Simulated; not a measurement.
CH3O, charge -1, singlet, at a GFN2-xTB geometry of the parent state (a state made from the parent by changing its charge) (a gas-phase anion, which may not be bound at this level); B3LYP/STO-3G.

Here is a job for the program.
Input:
```yaml
crystal:
  periodic: [false, false, false]
  atoms:
    - {symbol: C, position_ang: [0.00737565, -0.54258092, -0.03551608]}
    - {symbol: O, position_ang: [-0.02399647, 0.76721111, 0.02617374]}
    - {symbol: H, position_ang: [1.05649778, -0.91275134, 0.04462160]}
    - {symbol: H, position_ang: [-0.43522191, -0.98812215, 0.88627883]}
    - {symbol: H, position_ang: [-0.47355799, -0.98132992, -0.92719387]}
basis:
  gaussian:
    orbitals: STO-3G
hamiltonian:
  xc: b3lyp
total_charge: -1
```

Task: Write the output that the program gives for this input, abridged.

Result: 
```
Functional definition: B3LYP
181 factors; integrals over basis functions are off by at most 1.5e-5 eV
mean field evaluation 1: about -3081.9862 eV, gradient 2.6e1 eV
mean field evaluation 2: about -3079.1851 eV, gradient 4.4e1 eV
mean field evaluation 4: about -3084.0036 eV, gradient 7.1e-1 eV
mean field evaluation 8: about -3084.0026 eV, gradient 5.1e-3 eV
mean field -3084.00263578 eV, -113.3350064527 hartree, gradient 3.4e-5 eV, S^2 0.000000; 0 other end points of the search recorded, 0 dependent functions left out
reference -3084.00273674 eV, -113.3350101631 hartree; 9, 9 occupied and 4, 4 virtual orbitals, 181 factors
Total energy: -3084.00273674 eV, -113.3350101631 hartree
```
